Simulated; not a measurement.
**Nudged elastic band run: C4H3NO**

Input:

```yaml
crystal:
  periodic: [false, false, false]
  atoms:
    - { symbol: "N", position_ang: [1.297255, -2.51266, 0.021354] }
    - { symbol: C, position_ang: [0.693277, -1.310356, -0.038416] }
    - { symbol: C, position_ang: [0.13057, -0.229789, -0.027821] }
    - { symbol: C, position_ang: [-0.494241, 0.980402, -0.026726] }
    - { symbol: C, position_ang: [-1.059282, 2.055203, 0.007356] }
    - { symbol: O, position_ang: [-1.632159, 3.232831, -0.098598] }
    - { symbol: H, position_ang: [2.308445, -2.502728, -0.065052] }
    - { symbol: H, position_ang: [0.876893, -3.245001, -0.541656] }
    - { symbol: H, position_ang: [-2.032259, 3.485698, 0.75246] }
basis:
  gaussian: { orbitals: "6-31G*" }
hamiltonian:
  xc: b3lyp
  dispersion: d4
neb:
  order_check: false
  images: 9
  f_tol: 0.05
  max_iterations: 60
  spring: { min: 2.0, max: 10.0 }
  final_atoms:
    - { symbol: "N", position_ang: [1.38052659, -2.45327716, -0.32765579] }
    - { symbol: C, position_ang: [0.73444548, -1.27919666, -0.19920157] }
    - { symbol: C, position_ang: [0.16309176, -0.20406524, -0.14858784] }
    - { symbol: C, position_ang: [-0.47887102, 0.9953617, -0.08246006] }
    - { symbol: C, position_ang: [-1.06016654, 2.05803614, 0.01100377] }
    - { symbol: O, position_ang: [-1.65326181, 3.22973317, -0.03610677] }
    - { symbol: H, position_ang: [2.24063947, -2.54729866, 0.20271462] }
    - { symbol: H, position_ang: [0.80358277, -3.28609061, -0.26856572] }
    - { symbol: H, position_ang: [-2.04148771, 3.44039733, 0.83176037] }
  initial_path:
    images:
      - { positions_ang: [[1.297255, -2.51266, 0.021354], [0.693277, -1.310356, -0.038416], [0.13057, -0.229789, -0.027821], [-0.494241, 0.980402, -0.026726], [-1.059282, 2.055203, 0.007356], [-1.632159, 3.232831, -0.098598], [2.308445, -2.502728, -0.065052], [0.876893, -3.245001, -0.541656], [-2.032259, 3.485698, 0.75246]] }
      - { positions_ang: [[1.34914661, -2.55799491, -0.02913861], [0.72193939, -1.32715418, -0.06898092], [0.1569269, -0.24799874, -0.05503523], [-0.46696029, 0.99280652, -0.02954066], [-1.04136184, 2.06357587, -0.00182097], [-1.62474967, 3.24434264, -0.07119825], [2.3490823, -2.53423085, -0.03962462], [0.74058, -3.1169088, -0.46489824], [-2.09610442, 3.43716244, 0.74313851]] }
      - { positions_ang: [[1.40103823, -2.60332982, -0.07963123], [0.75060179, -1.34395235, -0.09954584], [0.18328381, -0.26620847, -0.08224946], [-0.43967957, 1.00521104, -0.03235531], [-1.02344167, 2.07194875, -0.01099794], [-1.61734035, 3.25585428, -0.04379851], [2.38971961, -2.5657337, -0.01419725], [0.604267, -2.98881659, -0.38814048], [-2.15994984, 3.38862687, 0.73381702]] }
      - { positions_ang: [[1.45292984, -2.64866473, -0.13012384], [0.77926418, -1.36075053, -0.13011076], [0.20964071, -0.28441821, -0.10946369], [-0.41239886, 1.01761556, -0.03516997], [-1.00552151, 2.08032162, -0.02017491], [-1.60993102, 3.26736592, -0.01639876], [2.43035691, -2.59723655, 0.01123013], [0.467954, -2.86072439, -0.31138273], [-2.22379526, 3.34009131, 0.72449553]] }
      - { positions_ang: [[1.50482145, -2.69399964, -0.18061645], [0.80792658, -1.37754871, -0.16067569], [0.23599762, -0.30262795, -0.13667792], [-0.38511814, 1.03002008, -0.03798462], [-0.98760135, 2.08869449, -0.02935187], [-1.6025217, 3.27887756, 0.01100098], [2.47099422, -2.6287394, 0.03665751], [0.331641, -2.73263219, -0.23462497], [-2.28764068, 3.29155574, 0.71517404]] }
      - { positions_ang: [[1.55671307, -2.73933455, -0.23110907], [0.83658897, -1.39434688, -0.19124061], [0.26235452, -0.32083768, -0.16389216], [-0.35783743, 1.04242461, -0.04079928], [-0.96968118, 2.09706737, -0.03852884], [-1.59511237, 3.2903892, 0.03840073], [2.51163152, -2.66024225, 0.06208489], [0.195328, -2.60453998, -0.15786721], [-2.3514861, 3.24302018, 0.70585255]] }
      - { positions_ang: [[1.52147577, -2.68212308, -0.25041841], [0.81616027, -1.37131684, -0.1928328], [0.24250197, -0.2974832, -0.16083129], [-0.38204414, 1.03301203, -0.04913143], [-0.98777825, 2.08926112, -0.02862232], [-1.60674226, 3.27825799, 0.02349923], [2.45743311, -2.63765353, 0.09021083], [0.31697895, -2.74085011, -0.18000691], [-2.28948642, 3.28249561, 0.73103411]] }
      - { positions_ang: [[1.48623848, -2.6249116, -0.26972776], [0.79573157, -1.34828679, -0.19442499], [0.22264942, -0.27412871, -0.15777043], [-0.40625086, 1.02359945, -0.05746359], [-1.00587532, 2.08145487, -0.0187158], [-1.61837214, 3.26612679, 0.00859773], [2.4032347, -2.61506481, 0.11833678], [0.43862991, -2.87716023, -0.20214662], [-2.22748674, 3.32197104, 0.75621567]] }
      - { positions_ang: [[1.45100118, -2.56770012, -0.2890371], [0.77530288, -1.32525675, -0.19601718], [0.20279687, -0.25077422, -0.15470957], [-0.43045758, 1.01418687, -0.06579575], [-1.0239724, 2.07364863, -0.00880928], [-1.63000203, 3.25399558, -0.00630377], [2.34903629, -2.59247609, 0.14646273], [0.56028086, -3.01347036, -0.22428632], [-2.16548707, 3.36144647, 0.78139724]] }
      - { positions_ang: [[1.41576389, -2.51048864, -0.30834645], [0.75487418, -1.30222671, -0.19760937], [0.18294431, -0.22741973, -0.15164871], [-0.4546643, 1.00477429, -0.07412791], [-1.04206947, 2.06584238, 0.00109725], [-1.64163192, 3.24186437, -0.02120527], [2.29483788, -2.56988738, 0.17458868], [0.68193182, -3.14978049, -0.24642602], [-2.10348739, 3.4009219, 0.8065788]] }
      - { positions_ang: [[1.38052659, -2.45327716, -0.32765579], [0.73444548, -1.27919666, -0.19920157], [0.16309176, -0.20406524, -0.14858784], [-0.47887102, 0.9953617, -0.08246006], [-1.06016654, 2.05803614, 0.01100377], [-1.65326181, 3.22973317, -0.03610677], [2.24063947, -2.54729866, 0.20271462], [0.80358277, -3.28609061, -0.26856572], [-2.04148771, 3.44039733, 0.83176037]] }
```

Command:

```bash
$ dft run input.yaml --threads 2 --pin off --max-ram 3072MiB --backend cpu --events-out ev --progress --plain --runs-dir out
```

Output, in part (warnings, iteration lines, the closing report on the highest movable image, with atoms numbered from 0):

```
NEB end point (image 0): max|allowed force component| = 1.239e-2 eV/Å (the criterion of neb.relax_end_points is 1.000e-2)
NEB end point (image 10): max|allowed force component| = 1.170e-2 eV/Å (the criterion of neb.relax_end_points is 1.000e-2)
NEB iter   1: max|band force component| = 5.944e0 eV/Å  barrier→ = 4.6470 eV  barrier← = 4.6425 eV  Δτ_max = 0.2000 Å  (425 SCF iters)
NEB iter   2: max|band force component| = 4.833e0 eV/Å  barrier→ = 2.9139 eV  barrier← = 2.9094 eV  Δτ_max = 0.1680 Å  (398 SCF iters)
NEB iter   3: max|band force component| = 4.442e0 eV/Å  barrier→ = 1.2441 eV  barrier← = 1.2396 eV  Δτ_max = 0.1990 Å  (465 SCF iters)
NEB iter   4: max|band force component| = 2.849e0 eV/Å  barrier→ = 0.6780 eV  barrier← = 0.6735 eV  Δτ_max = 0.1963 Å  (447 SCF iters)
NEB iter   5: max|band force component| = 1.635e0 eV/Å  barrier→ = 0.2579 eV  barrier← = 0.2534 eV  Δτ_max = 0.1960 Å  (450 SCF iters)
NEB iter   6: max|band force component| = 6.451e-1 eV/Å  barrier→ = 0.1084 eV  barrier← = 0.1039 eV  Δτ_max = 0.1961 Å  (444 SCF iters)
NEB iter   7: max|band force component| = 8.899e-1 eV/Å  barrier→ = 0.0515 eV  barrier← = 0.0471 eV  Δτ_max = 0.0990 Å  (458 SCF iters)
NEB iter   8: max|band force component| = 9.098e-1 eV/Å  barrier→ = 0.0496 eV  barrier← = 0.0451 eV  Δτ_max = 0.0988 Å  (439 SCF iters)
NEB iter   9: max|band force component| = 1.009e0 eV/Å  barrier→ = 0.0656 eV  barrier← = 0.0611 eV  Δτ_max = 0.0501 Å  (441 SCF iters)
NEB iter  10: max|band force component| = 8.278e-1 eV/Å  barrier→ = 0.0389 eV  barrier← = 0.0344 eV  Δτ_max = 0.0498 Å  (445 SCF iters)
NEB iter  11: max|band force component| = 2.347e-1 eV/Å  barrier→ = 0.0353 eV  barrier← = 0.0308 eV  CI = image 5  Δτ_max = 0.0170 Å  (453 SCF iters)
NEB iter  12: max|band force component| = 1.092e-1 eV/Å  barrier→ = 0.0349 eV  barrier← = 0.0304 eV  CI = image 5  Δτ_max = 0.0246 Å  (452 SCF iters)
NEB iter  13: max|band force component| = 9.840e-2 eV/Å  barrier→ = 0.0348 eV  barrier← = 0.0303 eV  CI = image 5  Δτ_max = 0.0123 Å  (453 SCF iters)
NEB iter  14: max|band force component| = 3.464e-2 eV/Å  barrier→ = 0.0347 eV  barrier← = 0.0302 eV  CI = image 5  Δτ_max = 0.0000 Å  (885 SCF iters)
Total energy: -7729.38586692 eV, -284.0496914434 hartree
Atom 0 at     1.325460    -2.468139    -0.146749 Å, force    -0.020724    -0.006066    -0.010755 eV/Å
Atom 1 at     0.704535    -1.291117    -0.116722 Å, force     0.017661    -0.023644     0.008621 eV/Å
Atom 2 at     0.138810    -0.210161    -0.089250 Å, force    -0.010901     0.034602    -0.003934 eV/Å
Atom 3 at    -0.489502     0.996411    -0.060783 Å, force     0.007140    -0.012779    -0.014006 eV/Å
Atom 4 at    -1.057021     2.069701    -0.004799 Å, force    -0.008264     0.005771     0.030152 eV/Å
Atom 5 at    -1.632854     3.249022    -0.077475 Å, force     0.000491     0.001592    -0.011223 eV/Å
Atom 6 at     2.300161    -2.553772     0.101033 Å, force    -0.004663    -0.005239    -0.001825 eV/Å
Atom 7 at     0.834915    -3.312836    -0.402182 Å, force     0.017979     0.008767     0.007133 eV/Å
Atom 8 at    -2.036006     3.474492     0.779828 Å, force     0.001282    -0.003005    -0.004164 eV/Å
Dipole moment:     0.070859    -0.340865     0.318878 e Å
```

The forces met the threshold. Another band between the same ends (9 images) ends at a top of the same energy, where a vibrational analysis finds 1 clearly imaginary mode.

Final band:

```json
{"image": "0", "path coordinate (Å)": "0.00", "energy (eV)": "0.000"}
{"image": "1", "path coordinate (Å)": "0.15", "energy (eV)": "0.008"}
{"image": "2", "path coordinate (Å)": "0.22", "energy (eV)": "0.019"}
{"image": "3", "path coordinate (Å)": "0.27", "energy (eV)": "0.028"}
{"image": "4", "path coordinate (Å)": "0.31", "energy (eV)": "0.033"}
{"image": "5", "path coordinate (Å)": "0.35", "energy (eV)": "0.035"}
{"image": "6", "path coordinate (Å)": "0.40", "energy (eV)": "0.033"}
{"image": "7", "path coordinate (Å)": "0.44", "energy (eV)": "0.028"}
{"image": "8", "path coordinate (Å)": "0.49", "energy (eV)": "0.020"}
{"image": "9", "path coordinate (Å)": "0.56", "energy (eV)": "0.009"}
{"image": "10", "path coordinate (Å)": "0.69", "energy (eV)": "0.004"}
```

The run took 3.9 min on 2 threads of Intel(R) Xeon(R) 6975P-C (Granite Rapids) (shared host), peak memory 0.21 GiB.
